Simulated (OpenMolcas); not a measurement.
# HS− (hydrosulfide), step by step

We compute a series of 9 runs (HF/pcseg-0, CASSCF(8,5)/pcseg-0, CASPT2(8,5)/pcseg-0, CASPT2[IPEA 0](8,5)/pcseg-0, SC-NEVPT2(8,5)/pcseg-0, PC-NEVPT2(8,5)/pcseg-0, MC-PDFT[tPBE](8,5)/pcseg-0, MRCI(8,5)/pcseg-0, and more) of HS− (hydrosulfide). 

The results are computed with OpenMolcas 26.06.

### 1 The structure to begin with

HS−: 2 atoms, total charge -1, spin state singlet. SMILES: `[SH-]`. The S1–H2 distance was set to 2.355 Å, away from the relaxed value.

### 2 A single-point energy at HF/pcseg-0 (run 1)

struct.xyz reads:

```xyz
2

S      1.436714    -0.469738     0.738731
H     -0.574700     0.187900    -0.295500
```

step1.input reads:

```
&GATEWAY
  BasLib
  $CurrDir
  Coord
  struct.xyz
  Basis
  pcseg-0
  Group
  NoSym

&SEWARD

&SCF
  Charge
  -1
  PrOrbitals
  1 1
```

The basis set pcseg-0 is read from a file made from the Basis Set Exchange's data (not shown).

On the command line:

```sh
export MOLCAS_MEM=1860
pymolcas step1.input > step1.log
```

Standard output:

```text
--- Start Module: gateway ---
[...]
--- Stop Module: gateway /rc=_RC_ALL_IS_WELL_ ---
--- Start Module: seward ---
[...]
      Basis functions           15
--- Stop Module: seward /rc=_RC_ALL_IS_WELL_ ---
--- Start Module: scf ---
[...]
       Convergence after  13 Iterations
[...]
::    Total SCF energy                               -397.4955388118
[...]
      Total spin, S                                     0.0000000000
[...]
      Total electronic charge=   18.000000
      Total            charge=   -1.000000
[...]
      Dipole Moment (debye):
      Origin of the operator (angstrom)=    1.3752   -0.4496    0.7071
                   X=  3.2571E+00               Y= -1.0649E+00               Z=  1.6748E+00           Total=  3.8142E+00
      Center of Charge (angstrom)
[...]
--- Stop Module: scf /rc=_RC_ALL_IS_WELL_ ---
[...]
```

It took 1.7 s on 1 thread of Arm Neoverse V1, shared host; peak memory 0.37 GiB.

### 3 A single-point energy at CASSCF(8,5)/pcseg-0 (run 2)

struct.xyz is that of step 2.

step2.input reads:

```
&GATEWAY
 BasLib
 $CurrDir
 Coord
 struct.xyz
 Basis
 pcseg-0
 Group
 NoSym

&SEWARD

&RASSCF
 FileOrb
 $CurrDir/step1.ScfOrb
 Spin
 1
 Nactel
 8 0 0
 Inactive
 5
 Ras2
 5
 OrbListing
 Nothing
 OrbAppear
 Compact
```

The basis set pcseg-0 is read from a file made from the Basis Set Exchange's data (not shown).

On the command line:

```sh
export MOLCAS_MEM=1860
pymolcas step2.input > step2.log
```

Standard output:

```text
--- Start Module: gateway ---
[...]
--- Stop Module: gateway /rc=_RC_ALL_IS_WELL_ ---
--- Start Module: seward ---
[...]
      Basis functions           15
--- Stop Module: seward /rc=_RC_ALL_IS_WELL_ ---
--- Start Module: rasscf ---
[...]
      Number of active orbitals                  5
[...]
      Spin quantum number                      0.0
[...]
      Active orbitals                            5
[...]
      Number of CSFs                            15
[...]
      Number of root(s) required                 1
[...]
      Convergence after  8 iterations
[...]
      printout of CI-coefficients larger than  0.05 for root  1
      energy=    -397.545317
      conf/sym  11111     Coeff  Weight
             1  22220  -0.94045 0.88444
            13  20222   0.33715 0.11367
      Natural orbitals and occupation numbers for root  1
      sym 1:   1.998395   1.772664   1.998908   1.998908   0.231126
      ************************************************************************************************************************
      *                                                    Final results                                                     *
[...]
::    RASSCF root number  1 Total energy:   -397.54531722
[...]
      Total electronic charge=   18.000000
      Total            charge=   -1.000000
[...]
      Dipole Moment (debye):
      Origin of the operator (angstrom)=    1.3752   -0.4496    0.7071
                   X=  1.3842E+00               Y= -4.5257E-01               Z=  7.1173E-01           Total=  1.6209E+00
      Center of Charge (angstrom)
[...]
--- Stop Module: rasscf /rc=_RC_ALL_IS_WELL_ ---
[...]
```

It took 1.7 s on 1 thread of Arm Neoverse V1, shared host; peak memory 0.37 GiB.

Runs 3 to 6 aren't shown in full; the table further down has their settings and results.

### 4 The energy at MC-PDFT[tPBE](8,5)/pcseg-0 (run 7)

struct.xyz is that of step 3.

step7.input reads:

```
&GATEWAY
  BasLib=$CurrDir
  Coord=struct.xyz
  Basis=pcseg-0
  Group=NoSym

&SEWARD

&RASSCF
  FileOrb=$CurrDir/step2.RasOrb
  Spin=1
  Nactel=8 0 0
  Inactive=5
  Ras2=5
  OrbListing=Nothing
  OrbAppear=Compact

&MCPDFT
  KSDFT=T:PBE
```

The basis set pcseg-0 is read from a file made from the Basis Set Exchange's data (not shown).

On the command line:

```sh
export MOLCAS_MEM=1860
pymolcas step7.input > step7.log
```

Standard output:

```text
--- Start Module: gateway ---
[...]
--- Stop Module: gateway /rc=_RC_ALL_IS_WELL_ ---
[...]
      Basis functions           15
[...]
--- Start Module: rasscf ---
[...]
      Number of active orbitals                  5
[...]
      Spin quantum number                      0.0
[...]
      Active orbitals                            5
[...]
      Number of CSFs                            15
[...]
      Number of root(s) required                 1
[...]
      Convergence after  4 iterations
[...]
      printout of CI-coefficients larger than  0.05 for root  1
      energy=    -397.545317
      conf/sym  11111     Coeff  Weight
             1  22220  -0.94045 0.88444
            13  20222   0.33715 0.11367
      Natural orbitals and occupation numbers for root  1
      sym 1:   1.998395   1.772664   1.998908   1.998908   0.231126
      ************************************************************************************************************************
      *                                                    Final results                                                     *
[...]
::    RASSCF root number  1 Total energy:   -397.54531722
[...]
      Total electronic charge=   18.000000
      Total            charge=   -1.000000
[...]
      Dipole Moment (debye):
      Origin of the operator (angstrom)=    1.3752   -0.4496    0.7071
                   X=  1.3842E+00               Y= -4.5257E-01               Z=  7.1173E-01           Total=  1.6209E+00
      Center of Charge (angstrom)
[...]
--- Stop Module: rasscf /rc=_RC_ALL_IS_WELL_ ---
--- Start Module: mcpdft ---
[...]
 ###    WARNING: Deprecation warning: KSDF should be replaced                ###
 ###    with FUNC keyword                                                    ###
 ###############################################################################
[...]
::    MCPDFT root number  1 Total energy:   -398.05284764
--- Stop Module: mcpdft /rc=_RC_ALL_IS_WELL_ ---
[...]
```

It took 1.9 s on 1 thread of Arm Neoverse V1, shared host; peak memory 0.37 GiB.

Run 8 isn't shown in full; the table further down has it.

### 5 The energy at MRACPF(8,5)/pcseg-0 (run 9)

struct.xyz is that of step 4.

step9.inp reads:

```
* HS MR-ACPF

&GATEWAY
 BasLib
 $CurrDir
 Coord
 struct.xyz
 Basis
 pcseg-0
 Group
 NoSym

&SEWARD

&RASSCF
 FileOrb
 $CurrDir/step2.RasOrb
 Spin
 1
 Nactel
 8 0 0
 Inactive
 5
 Ras2
 5
 OrbListing
 Nothing
 OrbAppear
 Compact

&MOTRA
 LumOrb
 Frozen
 5

&GUGA
 Electrons
 8
 Spin
 1
 Inactive
 0
 Active
 5
 CIAll
 1

&MRCI
 ACPF
```

The basis set pcseg-0 is read from a file made from the Basis Set Exchange's data (not shown).

On the command line:

```sh
export MOLCAS_MEM=1860
pymolcas step9.inp > step9.log
```

Standard output:

```text
--- Start Module: gateway ---
[...]
--- Stop Module: gateway /rc=_RC_ALL_IS_WELL_ ---
[...]
      Basis functions           15
[...]
      Number of active orbitals                  5
[...]
      Spin quantum number                      0.0
[...]
      Active orbitals                            5
[...]
      Number of CSFs                            15
[...]
      Number of root(s) required                 1
[...]
      Convergence after  4 iterations
[...]
      printout of CI-coefficients larger than  0.05 for root  1
      energy=    -397.545317
      conf/sym  11111     Coeff  Weight
             1  22220  -0.94045 0.88444
            13  20222   0.33715 0.11367
      Natural orbitals and occupation numbers for root  1
      sym 1:   1.998395   1.772664   1.998908   1.998908   0.231126
      ************************************************************************************************************************
      *                                                    Final results                                                     *
[...]
::    RASSCF root number  1 Total energy:   -397.54531722
[...]
      Dipole Moment (debye):
      Origin of the operator (angstrom)=    1.3752   -0.4496    0.7071
                   X=  1.3842E+00               Y= -4.5257E-01               Z=  7.1173E-01           Total=  1.6209E+00
      Center of Charge (angstrom)
[...]
      *** WARNING: Default frozen orbitals is overwritten by user input.
      *** Default values:   5
[...]
--- Start Module: guga ---
[...]
--- Stop Module: guga /rc=_RC_ALL_IS_WELL_ ---
--- Start Module: mrci ---
[...]
       USE THE DEFAULT ACPF G-VALUE GFAC=  0.25000000000000000
[...]
    MR ACPF CALCULATION.
[...]
            REFERENCE CI ENERGY:  -397.54531722
[...]
        ACPF CORRELATION ENERGY:    -0.03800148
                    ACPF ENERGY:  -397.58331870
[...]
      Total electronic charge=   18.000000
      Total            charge=   -1.000000
[...]
  ACPF State   1     Total energy:   -397.58331870
[...]
--- Stop Module: mrci /rc=_RC_ALL_IS_WELL_ ---
[...]
```

Run time: 1.8 s. Hardware: 1 thread of Arm Neoverse V1, shared host; peak memory 0.37 GiB.

### 6 The series

| run | level | active rule | inactive | energy (Eh) | wall time |
| --- | --- | --- | --- | --- | --- |
| 1 | HF/pcseg-0 | – | – | -397.495539 | 1.7 s |
| 2 | CASSCF(8,5)/pcseg-0 | full valence | 5 | -397.545317 | 1.7 s |
| 3 | CASPT2(8,5)/pcseg-0 | full valence | 5 | -397.577370 | 1.7 s |
| 4 | CASPT2[IPEA 0](8,5)/pcseg-0 | full valence | 5 | -397.577813 | 1.7 s |
| 5 | SC-NEVPT2(8,5)/pcseg-0 | full valence | 5 | -397.573349 | 1.8 s |
| 6 | PC-NEVPT2(8,5)/pcseg-0 | full valence | 5 | -397.573528 | 1.7 s |
| 7 | MC-PDFT[tPBE](8,5)/pcseg-0 | full valence | 5 | -398.052848 | 1.9 s |
| 8 | MRCI(8,5)/pcseg-0 | full valence | 5 | -397.582836 | 1.8 s |
| 9 | MRACPF(8,5)/pcseg-0 | full valence | 5 | -397.583319 | 1.8 s |

### 7 Results

| quantity | value |
| --- | --- |
| run 9, MRACPF(8,5)/pcseg-0: total energy | -397.58332 Eh |

What this shows: Below the HF energy at the same shape and in the same basis (pcseg-0): CASSCF(8,5) -49.8 mEh; CASPT2(8,5) -81.8 mEh; CASPT2[IPEA 0](8,5) -82.3 mEh; SC-NEVPT2(8,5) -77.8 mEh; PC-NEVPT2(8,5) -78.0 mEh; MRCI(8,5) -87.3 mEh. Active-space methods hold only the correlation inside their space unless a perturbation or CI step follows. All runs together took 16 s, the longest 1.9 s.
